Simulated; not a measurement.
Breaking the O1–H2 bond and 1 like it together in H2O (SMILES O) (multiplicity 1 held, fragments rigid). Energies count from the point at 0.963 Å.
Geometry at that point (charge 0, multiplicity 1):
```xyz
3

O     -0.0006     0.1169     0.0000
H     -0.7628    -0.4711     0.0000
H      0.7672    -0.4639     0.0000
```

Signs of static correlation in cc-pVTZ, from runs.

| R (Å) | T1 of restricted CCSD | ⟨S²⟩ of UHF | largest double amplitude of restricted CCSD |
|---|---|---|---|
| 0.770 | 0.005 | 0.000 | 0.040 |
| 0.866 | 0.005 | 0.000 | 0.045 |
| 0.963 | 0.007 | 0.000 | 0.048 |
| 1.059 | 0.008 | 0.000 | 0.047 |
| 1.155 | 0.010 | 0.000 | 0.044 |
| 1.300 | 0.014 | 0.000 | 0.065 |
| 1.444 | 0.019 | 0.826 | 0.099 |
| 1.685 | 0.027 | 1.513 | … |
| 1.925 | … | 1.789 | 0.270 |
| 2.214 | 0.052 | 1.923 | 0.405 |
| 2.599 | 0.068 | 1.983 | 0.577 |
| 3.081 | 0.080 | 2.002 | 0.702 |

### Question
Complete the blanks.

### Answer

- 1.685, largest double amplitude of restricted CCSD: 0.177
- 1.925, T1 of restricted CCSD: 0.036

Doubts at one or more of the structures used: a restricted determinant that unrestricted orbitals would lower (R-CCSD(T)/cc-pVTZ); other coupled-cluster roots lie near (R-CCSD(T)/cc-pVTZ); T1 above 0.05 (R-CCSD(T)/cc-pVTZ, U-CCSD(T)/cc-pVTZ); a spin-contaminated determinant (U-CCSD(T)/cc-pVTZ); the program's own flag: large difference (U-CCSD(T)/cc-pVTZ).
